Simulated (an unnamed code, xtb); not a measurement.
Molecule: CH2N (charge 0, doublet). It need not be the lowest isomer of its formula. SMILES: [N][CH2]

Atoms: C1, N2, H3, H4. Bonds: C1-N2, C1-H3, C1-H4.

Optimised bond lengths (Å) and angles (degrees) at several levels: GFN-FF with xtb; GFN1-xTB with xtb; GFN2-xTB with xtb; wB97X-V/def2-TZVP with the unnamed code; MP2/def2-TZVP with the unnamed code.

```json
[
 {"coordinate": "C1-N2", "GFN-FF": "1.202", "GFN1-xTB": "1.226", "GFN2-xTB": "1.214", "wB97X-V/def2-TZVP": "?", "MP2/def2-TZVP": "1.213"},
 {"coordinate": "C1-H3", "GFN-FF": "1.075", "GFN1-xTB": "1.095", "GFN2-xTB": "1.097", "wB97X-V/def2-TZVP": "?", "MP2/def2-TZVP": "1.095"},
 {"coordinate": "N2-C1-H3", "GFN-FF": "120.1", "GFN1-xTB": "123.4", "GFN2-xTB": "123.9", "wB97X-V/def2-TZVP": "121.2", "MP2/def2-TZVP": "121.3"},
 {"coordinate": "H3-C1-H4", "GFN-FF": "119.9", "GFN1-xTB": "113.2", "GFN2-xTB": "112.2", "wB97X-V/def2-TZVP": "117.5", "MP2/def2-TZVP": "117.5"}
]
```

**Question.** Some entries are withheld; supply them.

**Answer.** 
- C1-N2, wB97X-V/def2-TZVP: 1.239
- C1-H3, wB97X-V/def2-TZVP: 1.099
